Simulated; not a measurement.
Cartesian coordinates in Å:
```
F -0.043 1.148 -2.187
C 0.040 0.475 -1.111
C 0.109 -0.148 -0.090
S 0.288 -1.128 1.266
H -0.395 -0.347 2.122
```

Total charge 0; spin multiplicity 1.

(1) List the r2SCAN/def2-TZVPP orbital energies in eV. (An estimate is asked.)

Answers

(1) Computed: Occupied: -2410.23, -668.71, -275.64, -274.03, -214.59, -158.70, -158.59, -158.42, -34.51, -21.37, -19.24, -16.31, -13.28, -13.23, -12.87, -10.27, -8.68, -7.16, -5.89. Lowest empty: -0.76, 0.21, 0.94, 0.98, 1.31, 4.39, 5.44, 5.90.
